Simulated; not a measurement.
Input file for the program: U-CCSD(T)/cc-pVTZ on BeH, 2S+1 = 2, a point of a bond scan (R = 3.099 Å).

Input:
```yaml
crystal:
  periodic: [false, false, false]
  atoms:
    - {symbol: Be, position_ang: [-0.00000000, -0.00000000, -0.26948438]}
    - {symbol: H, position_ang: [0.00000000, 0.00000000, 2.82958599]}
basis:
  gaussian:
    orbitals: cc-pVTZ
magnetization: {spin_polarized: true, initial_magnetization: 1}
correlation: {method: ccsd_t, electrons: outside_noble_gas}
scf: {omitted_lower_state_checks: [cluster_reference]}
```

**Question.** What total energy does the run end on?

**Answer.** -15.1184 hartree (reference determinant -15.0738, T1 diagnostic 0.101). Its determinant has ⟨S²⟩ = 0.96, a mixture of spin states.
